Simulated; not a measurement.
Dissociation curve of ClNa, triplet (an excited spin state: the ground state is a singlet).

Calculation: full CI/cc-pVDZ, frozen core.

The batch members p0 to p1 hold the bond at 1.94, 2.07 Å.

Input:

Input:
```yaml
# input.yaml
basis:
  gaussian: { orbitals: cc-pvdz }
correlation:
  method: fci
  electrons: outside_noble_gas
scf:
  omitted_lower_state_checks: [cluster_reference, increment]
batch:
  members: [p0.yaml, p1.yaml]
  threads_per_member: 8

# p1.yaml, one of the 2 members of this batch
crystal:
  periodic: [false, false, false]
  atoms:
    - { symbol: Cl, position_ang: [0.0, 0.0, 0.0] }
    - { symbol: Na, position_ang: [0.0, 0.0, 2.07] }
total_charge: 0
magnetization:
  spin_polarized: false
  initial_magnetization: 2
```

Lines of the output on each member:

```
Member 0: Total energy: -16907.94998266 eV, -621.3557012426 hartree
Member 0: Checks for a lower state left out: cluster_reference, increment
Member 1: Total energy: -16908.93553931 eV, -621.3919197814 hartree
Member 1: Checks for a lower state left out: cluster_reference, increment
```
